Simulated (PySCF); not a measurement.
An unknown gives this computed stick spectrum. Method: TDDFT CAM-B3LYP/def2-SVPD, vertical, gas phase, core orbitals frozen in the response in PySCF. Geometries: PBE0-D3(BJ)/def2-SVP, one conformer each. Relativistic effects are left out although some hold elements past zinc.

```json
{"state": "S1", "ν̃ (cm⁻¹)": "52900", "f": "0.227", "main configurations (H = HOMO, L = LUMO)": "H→L (73%), H→L+3 (14%)"}
{"state": "S2", "ν̃ (cm⁻¹)": "53730", "f": "0.014", "main configurations (H = HOMO, L = LUMO)": "H-1→L (40%), H-1→L+4 (34%)"}
{"state": "S3", "ν̃ (cm⁻¹)": "56720", "f": "0.277", "main configurations (H = HOMO, L = LUMO)": "H→L+1 (43%), H→L+3 (22%), H→L (16%)"}
{"state": "S4", "ν̃ (cm⁻¹)": "57140", "f": "0.068", "main configurations (H = HOMO, L = LUMO)": "H→L+3 (50%), H→L+1 (40%)"}
{"state": "S5", "ν̃ (cm⁻¹)": "57440", "f": "0.044", "main configurations (H = HOMO, L = LUMO)": "H→L+2 (82%)"}
{"state": "S6", "ν̃ (cm⁻¹)": "58100", "f": "0.0039", "main configurations (H = HOMO, L = LUMO)": "H-1→L+1 (30%), H-1→L+4 (23%), H-1→L+3 (13%)"}
{"state": "S7", "ν̃ (cm⁻¹)": "58250", "f": "0.038", "main configurations (H = HOMO, L = LUMO)": "H-3→L+4 (39%), H-3→L (24%), H→L+4 (12%)"}
{"state": "S8", "ν̃ (cm⁻¹)": "59210", "f": "0.052", "main configurations (H = HOMO, L = LUMO)": "H-2→L (32%), H-1→L+1 (26%), H-1→L (21%)"}
{"state": "S9", "ν̃ (cm⁻¹)": "59360", "f": "0.046", "main configurations (H = HOMO, L = LUMO)": "H→L+5 (34%), H-1→L+2 (19%), H→L+4 (18%)"}
{"state": "S10", "ν̃ (cm⁻¹)": "60270", "f": "0.138", "main configurations (H = HOMO, L = LUMO)": "H→L+4 (56%), H→L+5 (14%)"}
```

Triplets computed (Tamm–Dancoff): 5.79, 6.03, 6.40, 6.41 eV.

Orbital energies (eV): HOMO-3 -10.10, HOMO-2 -9.99, HOMO-1 -9.35, HOMO -8.97, LUMO 0.40, LUMO+1 0.80, LUMO+2 0.85.

Question: Which candidate is it?
A. `C#CC=C`
B. `CCCCC`
C. `[CH2]([GeH]([GeH3])[GeH3])Cl`

Answer: C. Its S1 lies at 6.56 eV; the nearest of the others has S1 at 5.41 eV. S1 is HOMO→LUMO (73%), HOMO→LUMO+3 (14%). Löwdin shares by element: HOMO germanium 73%, hydrogen 5% or more (atoms not listed hold the other 22%); LUMO germanium 56%, hydrogen 8% or more (atoms not listed hold the other 36%). At the same level the other candidates give, for their lowest levels:
- `C#CC=C`: 5.41 eV (f 0.000); 5.66 eV (f 0.247); 6.16 eV (f 0.001); 7.12 eV (f 0.001); 7.61 eV (f 0.439); T1 3.41 eV; HOMO -8.45, LUMO 0.06 eV
- `CCCCC`: 8.74 eV (f 0.000); 8.90 eV (f 0.015); 9.00 eV (f 0.000); 9.13 eV (f 0.002); 9.45 eV (f 0.003); T1 8.46 eV; HOMO -10.34, LUMO 1.49 eV

Shape of the structure used: `[Cl:1][CH2:2][GeH:3]([GeH3:4])[GeH3:5]`: Cl1–C2–Ge3–Ge4 -60°.

Cost: 3 timed runs behind this (TDDFT CAM-B3LYP/def2-SVPD; inputs of 8 to 17 atoms) took 21 s to 2.4 min of wall time each, on one thread of AMD EPYC 7R43 (where recorded). Some hosts were shared with other jobs.
